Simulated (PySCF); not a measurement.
PySCF input for hydrogen peroxide (H₂O₂), SMILES OO, PBE0/def2-TZVPD. Geometry optimised at PBE-D3(BJ)/def2-TZVP.

```python
import numpy as np
from pyscf import gto, scf, dft, lo
from pyscf.data import radii
from pyscf.prop.polarizability import rks as pol

mol = gto.M(
    atom='''
    O     0.11576058    0.72339714   -0.05764411
    O    -0.11576058   -0.72339714   -0.05764411
    H    -0.65968128    1.01553127    0.46115287
    H     0.65968128   -1.01553126    0.46115287
    ''',
    basis='def2-TZVPD',
    charge=0,
    spin=0,
    symmetry=True,
    max_memory=1600,
    verbose=4,
)
mf = dft.RKS(mol, xc='pbe0').density_fit(auxbasis='def2-universal-jkfit')
mf.grids.level = 3
mf.conv_tol = 1e-10
mf.max_cycle = 100
mf.kernel()
mf.analyze()

# [left out here: the lines that compute and print the populations, bond orders and multipoles]
```

Log of the run:

```
PySCF version 2.14.0

[INPUT] verbose = 4
[INPUT] num. atoms = 4
[INPUT] num. electrons = 18
[INPUT] charge = 0
[INPUT] spin (= nelec alpha-beta = 2S) = 0
[INPUT] symmetry True subgroup None
[INPUT] Mole.unit = angstrom
[INPUT] Symbol           X                Y                Z      unit          X                Y                Z       unit  Magmom
[INPUT]  1 O      0.115760580000   0.723397140000  -0.057644110000 AA    0.218755792221   1.367022473894  -0.108931580594 Bohr   0.0
[INPUT]  2 O     -0.115760580000  -0.723397140000  -0.057644110000 AA   -0.218755792221  -1.367022473894  -0.108931580594 Bohr   0.0
[INPUT]  3 H     -0.659681280000   1.015531270000   0.461152870000 AA   -1.246616948703   1.919075971232   0.871452625857 Bohr   0.0
[INPUT]  4 H      0.659681280000  -1.015531260000   0.461152870000 AA    1.246616948703  -1.919075952334   0.871452625857 Bohr   0.0

nuclear repulsion = 36.4626565745253
point group symmetry = C2
symmetry origin: [ 0.00000000e+00  1.04984786e-09 -2.09969569e-09]
symmetry axis x: [ 1.00000000e+00 -3.25081928e-09  1.36534121e-20]
symmetry axis y: [-3.25081928e-09 -1.00000000e+00 -4.63145670e-10]
symmetry axis z: [ 2.34316821e-17 -4.63145670e-10  1.00000000e+00]
num. orbitals of irrep A = 49
num. orbitals of irrep B = 49
number of shells = 38
number of NR pGTOs = 132
number of NR cGTOs = 98
basis = def2-TZVPD
ecp = {}


[settings echo left out]
init E= -151.462816526196
HOMO (B) = -0.354420537745909  LUMO (B) = -0.111921880779441  gap/eV = 6.59872
cycle= 1 E= -151.41421179372  delta_E= 0.0486  |g|= 0.471  |ddm|= 1.32
HOMO (B) = -0.22591378464179  LUMO (A) = 0.0137005329890698  gap/eV = 6.52024
cycle= 2 E= -151.404964771619  delta_E= 0.00925  |g|= 0.539  |ddm|= 0.62
HOMO (B) = -0.313923488998377  LUMO (B) = -0.0158173214782877  gap/eV = 8.11188
cycle= 3 E= -151.456188724138  delta_E= -0.0512  |g|= 0.0559  |ddm|= 0.324
HOMO (B) = -0.305827877830808  LUMO (B) = -0.00767506826709763  gap/eV = 8.11315
cycle= 4 E= -151.456696737837  delta_E= -0.000508  |g|= 0.00662  |ddm|= 0.0265
HOMO (B) = -0.306606372121998  LUMO (B) = -0.00805523630340588  gap/eV = 8.12399
cycle= 5 E= -151.456704276665  delta_E= -7.54e-06  |g|= 0.000739  |ddm|= 0.00341
HOMO (B) = -0.306693947857923  LUMO (B) = -0.00809590713407005  gap/eV = 8.12527
cycle= 6 E= -151.456704362012  delta_E= -8.53e-08  |g|= 8.71e-05  |ddm|= 0.000417
HOMO (B) = -0.306697056503609  LUMO (B) = -0.00809569083293127  gap/eV = 8.12536
cycle= 7 E= -151.456704363638  delta_E= -1.63e-09  |g|= 1.68e-05  |ddm|= 6.48e-05
HOMO (B) = -0.30669673030895  LUMO (B) = -0.00809577782390392  gap/eV = 8.12535
cycle= 8 E= -151.4567043637  delta_E= -6.15e-11  |g|= 3.8e-06  |ddm|= 1.43e-05
HOMO (B) = -0.306696260813041  LUMO (B) = -0.0080953665838237  gap/eV = 8.12534
Extra cycle  E= -151.456704363702  delta_E= -2.53e-12  |g|= 1.65e-06  |ddm|= 3.03e-06
converged SCF energy = -151.456704363702
**** SCF Summaries ****
Total Energy =                        -151.456704363702300
Nuclear Repulsion Energy =              36.462656574525305
One-electron Energy =                 -280.687796654306510
Two-electron Energy =                   92.768435716078912
Two-electron Coulomb Energy =          110.430829638449069
DFT Exchange-Correlation Energy =      -17.662393922370160
HOMO-LUMO gap [eV] =                     8.125344198788422
Wave-function symmetry = A
occupancy for each irrep:      A    B
                               5    4
**** MO energy ****
MO #1 (A #1), energy= -19.2744469229931 occ= 2
MO #2 (B #1), energy= -19.2743902729892 occ= 2
MO #3 (A #2), energy= -1.14916324511285 occ= 2
MO #4 (B #2), energy= -0.931193143707553 occ= 2
MO #5 (A #3), energy= -0.549832483020346 occ= 2
MO #6 (B #3), energy= -0.517375221186249 occ= 2
MO #7 (A #4), energy= -0.445538900422633 occ= 2
MO #8 (A #5), energy= -0.347499301639942 occ= 2
MO #9 (B #4), energy= -0.306696260813041 occ= 2
MO #10 (B #5), energy= -0.0080953665838237 occ= 0
MO #11 (A #6), energy= 0.00807446603230488 occ= 0
MO #12 (B #6), energy= 0.0526538653329886 occ= 0
MO #13 (B #7), energy= 0.0799223456756173 occ= 0
MO #14 (A #7), energy= 0.0814652321636835 occ= 0
MO #15 (A #8), energy= 0.111915487881217 occ= 0
MO #16 (A #9), energy= 0.122025760541358 occ= 0
MO #17 (B #8), energy= 0.124843103259313 occ= 0
MO #18 (B #9), energy= 0.143891101221144 occ= 0
MO #19 (A #10), energy= 0.182176658692555 occ= 0
MO #20 (A #11), energy= 0.231304782169374 occ= 0
MO #21 (B #10), energy= 0.240591927993407 occ= 0
MO #22 (B #11), energy= 0.269056980752468 occ= 0
MO #23 (B #12), energy= 0.275731193534994 occ= 0
MO #24 (A #12), energy= 0.282183637079305 occ= 0
MO #25 (A #13), energy= 0.286496407356598 occ= 0
MO #26 (B #13), energy= 0.297112027026763 occ= 0
MO #27 (B #14), energy= 0.420060543556141 occ= 0
MO #28 (B #15), energy= 0.42787721882072 occ= 0
MO #29 (A #14), energy= 0.431059781006129 occ= 0
MO #30 (A #15), energy= 0.466184920887757 occ= 0
MO #31 (A #16), energy= 0.487863828774179 occ= 0
MO #32 (B #16), energy= 0.496899489015561 occ= 0
MO #33 (A #17), energy= 0.53747197302685 occ= 0
MO #34 (B #17), energy= 0.555723314424597 occ= 0
MO #35 (A #18), energy= 0.580058315482879 occ= 0
MO #36 (B #18), energy= 0.595382375354451 occ= 0
MO #37 (A #19), energy= 0.680269072938994 occ= 0
MO #38 (A #20), energy= 0.716541655979102 occ= 0
MO #39 (B #19), energy= 0.743250295961644 occ= 0
MO #40 (B #20), energy= 0.799547333188606 occ= 0
MO #41 (A #21), energy= 0.843158965176904 occ= 0
MO #42 (B #21), energy= 0.845084599909775 occ= 0
MO #43 (A #22), energy= 0.891210734524257 occ= 0
MO #44 (B #22), energy= 0.935908573514645 occ= 0
MO #45 (A #23), energy= 0.958937468440233 occ= 0
MO #46 (B #23), energy= 1.17792043914169 occ= 0
MO #47 (A #24), energy= 1.46467812954068 occ= 0
MO #48 (B #24), energy= 1.50332414939157 occ= 0
MO #49 (B #25), energy= 1.54600311277494 occ= 0
MO #50 (A #25), energy= 1.58200694057512 occ= 0
MO #51 (B #26), energy= 1.71945262250418 occ= 0
MO #52 (A #26), energy= 1.74644629232971 occ= 0
MO #53 (A #27), energy= 1.79409287789283 occ= 0
MO #54 (A #28), energy= 1.85010125006611 occ= 0
MO #55 (B #27), energy= 1.89826279665813 occ= 0
MO #56 (A #29), energy= 2.07946721952493 occ= 0
MO #57 (B #28), energy= 2.16368382677077 occ= 0
MO #58 (B #29), energy= 2.24712113128994 occ= 0
MO #59 (B #30), energy= 2.33395354378838 occ= 0
MO #60 (A #30), energy= 2.3696433086607 occ= 0
MO #61 (A #31), energy= 2.51860616964235 occ= 0
MO #62 (B #31), energy= 2.52222802093888 occ= 0
MO #63 (A #32), energy= 2.68176062993769 occ= 0
MO #64 (A #33), energy= 2.81163231699949 occ= 0
MO #65 (A #34), energy= 2.82809621844566 occ= 0
MO #66 (B #32), energy= 2.83176298191648 occ= 0
MO #67 (B #33), energy= 2.89784486066697 occ= 0
MO #68 (A #35), energy= 3.12513318505395 occ= 0
MO #69 (B #34), energy= 3.14618780525998 occ= 0
MO #70 (B #35), energy= 3.81509014603583 occ= 0
MO #71 (A #36), energy= 3.84066066447903 occ= 0
MO #72 (B #36), energy= 4.09617497214347 occ= 0
MO #73 (A #37), energy= 4.79136971309909 occ= 0
MO #74 (B #37), energy= 4.85614049041755 occ= 0
MO #75 (A #38), energy= 4.90592020064175 occ= 0
MO #76 (A #39), energy= 4.96166126645426 occ= 0
MO #77 (B #38), energy= 5.08880505550154 occ= 0
MO #78 (B #39), energy= 5.34885929915292 occ= 0
MO #79 (B #40), energy= 5.41945905668282 occ= 0
MO #80 (A #40), energy= 5.42165144948195 occ= 0
MO #81 (A #41), energy= 5.46491857047803 occ= 0
MO #82 (A #42), energy= 5.76999224015606 occ= 0
MO #83 (B #41), energy= 5.79408562577226 occ= 0
MO #84 (B #42), energy= 6.08276292858586 occ= 0
MO #85 (A #43), energy= 6.17350353732629 occ= 0
MO #86 (B #43), energy= 6.37063565477995 occ= 0
MO #87 (A #44), energy= 6.42767883363745 occ= 0
MO #88 (A #45), energy= 6.45160630770588 occ= 0
MO #89 (B #44), energy= 6.48289284299037 occ= 0
MO #90 (B #45), energy= 6.51607484972991 occ= 0
MO #91 (A #46), energy= 6.73485104687425 occ= 0
MO #92 (B #46), energy= 6.82667655100023 occ= 0
MO #93 (A #47), energy= 6.98242124347488 occ= 0
MO #94 (B #47), energy= 7.04933142889829 occ= 0
MO #95 (A #48), energy= 7.24526792926304 occ= 0
MO #96 (B #48), energy= 7.98886563501901 occ= 0
MO #97 (A #49), energy= 43.5923352972511 occ= 0
MO #98 (B #49), energy= 44.1792498684337 occ= 0
 ** Mulliken pop on meta-lowdin orthogonal AOs  **
 ** Mulliken pop  **
pop of  0 O 1s            1.99996
pop of  0 O 2s            1.73735
pop of  0 O 3s            0.00519
pop of  0 O 4s            0.00098
pop of  0 O 5s            0.00037
pop of  0 O 6s            0.00022
pop of  0 O 2px           1.68632
pop of  0 O 2py           1.04459
pop of  0 O 2pz           1.85318
pop of  0 O 3px           0.00314
pop of  0 O 3py           0.00332
pop of  0 O 3pz           0.00285
pop of  0 O 4px           0.00070
pop of  0 O 4py           0.00013
pop of  0 O 4pz           0.00041
pop of  0 O 5px           0.00026
pop of  0 O 5py           0.00047
pop of  0 O 5pz           0.00033
pop of  0 O 3dxy          0.00175
pop of  0 O 3dyz          0.00183
pop of  0 O 3dz^2         0.00226
pop of  0 O 3dxz          0.00443
pop of  0 O 3dx2-y2       0.00301
pop of  0 O 4dxy          0.00029
pop of  0 O 4dyz          0.00054
pop of  0 O 4dz^2         0.00044
pop of  0 O 4dxz          0.00040
pop of  0 O 4dx2-y2       0.00017
pop of  0 O 5dxy          0.00040
pop of  0 O 5dyz          0.00053
pop of  0 O 5dz^2         0.00010
pop of  0 O 5dxz          0.00015
pop of  0 O 5dx2-y2       0.00005
pop of  0 O 4f-3          0.00018
pop of  0 O 4f-2          0.00012
pop of  0 O 4f-1          0.00010
pop of  0 O 4f+0          0.00018
pop of  0 O 4f+1          0.00010
pop of  0 O 4f+2          0.00017
pop of  0 O 4f+3          0.00002
pop of  1 O 1s            1.99996
pop of  1 O 2s            1.73735
pop of  1 O 3s            0.00519
pop of  1 O 4s            0.00098
pop of  1 O 5s            0.00037
pop of  1 O 6s            0.00022
pop of  1 O 2px           1.68632
pop of  1 O 2py           1.04459
pop of  1 O 2pz           1.85318
pop of  1 O 3px           0.00314
pop of  1 O 3py           0.00332
pop of  1 O 3pz           0.00285
pop of  1 O 4px           0.00070
pop of  1 O 4py           0.00013
pop of  1 O 4pz           0.00041
pop of  1 O 5px           0.00026
pop of  1 O 5py           0.00047
pop of  1 O 5pz           0.00033
pop of  1 O 3dxy          0.00175
pop of  1 O 3dyz          0.00183
pop of  1 O 3dz^2         0.00226
pop of  1 O 3dxz          0.00443
pop of  1 O 3dx2-y2       0.00301
pop of  1 O 4dxy          0.00029
pop of  1 O 4dyz          0.00054
pop of  1 O 4dz^2         0.00044
pop of  1 O 4dxz          0.00040
pop of  1 O 4dx2-y2       0.00017
pop of  1 O 5dxy          0.00040
pop of  1 O 5dyz          0.00053
pop of  1 O 5dz^2         0.00010
pop of  1 O 5dxz          0.00015
pop of  1 O 5dx2-y2       0.00005
pop of  1 O 4f-3          0.00018
pop of  1 O 4f-2          0.00012
pop of  1 O 4f-1          0.00010
pop of  1 O 4f+0          0.00018
pop of  1 O 4f+1          0.00010
pop of  1 O 4f+2          0.00017
pop of  1 O 4f+3          0.00002
pop of  2 H 1s            0.61914
pop of  2 H 2s            0.01046
pop of  2 H 3s            0.00621
pop of  2 H 2px           0.00193
pop of  2 H 2py           0.00087
pop of  2 H 2pz           0.00259
pop of  2 H 3px           0.00054
pop of  2 H 3py           0.00092
pop of  2 H 3pz           0.00034
pop of  3 H 1s            0.61914
pop of  3 H 2s            0.01046
pop of  3 H 3s            0.00621
pop of  3 H 2px           0.00193
pop of  3 H 2py           0.00087
pop of  3 H 2pz           0.00259
pop of  3 H 3px           0.00054
pop of  3 H 3py           0.00092
pop of  3 H 3pz           0.00034
 [note: PySCF takes these on meta-Lowdin orbitals]
 ** Mulliken atomic charges  **
charge of    0O =     -0.35701
charge of    1O =     -0.35701
charge of    2H =      0.35701
charge of    3H =      0.35701
Dipole moment(X, Y, Z, Debye): -0.00000,  0.00000,  1.71113
Mulliken charges [-0.3369 -0.3369  0.3369  0.3369] spin [0. 0. 0. 0.]
lowdin charges [-0.0926 -0.0926  0.0926  0.0926] spin [0. 0. 0. 0.]
meta_lowdin charges [-0.357 -0.357  0.357  0.357] spin [0. 0. 0. 0.]
IAO charges [-0.3853 -0.3853  0.3853  0.3853] spin [0. 0. 0. 0.]
bond order O1-O2: Mayer 0.937, Wiberg (Lowdin) 2.176
bond order O1-H3: Mayer 0.907, Wiberg (Lowdin) 1.170
bond order O2-H3: Mayer -0.009, Wiberg (Lowdin) 0.194
bond order O1-H4: Mayer -0.009, Wiberg (Lowdin) 0.194
bond order O2-H4: Mayer 0.907, Wiberg (Lowdin) 1.170
 [note: Lowdin charges and Wiberg (Lowdin) indices depend strongly on the basis, and the indices are inflated in this diffuse one; O-O is a single bond]
dipole / D [-0.      0.      1.7111] traceless quadrupole (Buckingham) / D A [[ 0.6236 -4.6443 -0.    ]
 [-4.6443  0.7638  0.    ]
 [-0.      0.     -1.3874]]
ESP charges [-0.3744 -0.3744  0.3744  0.3744]
Isotropic polarizability 15.4080091906
Polarizability anisotropy 6.46938423761
 [note: both in bohr^3; this anisotropy uses the diagonal elements only and leaves out xy = -0.75, so it is below the true, rotation-invariant value]
```

Self-consistency was reached.

Cost: roughly 6 core-seconds.
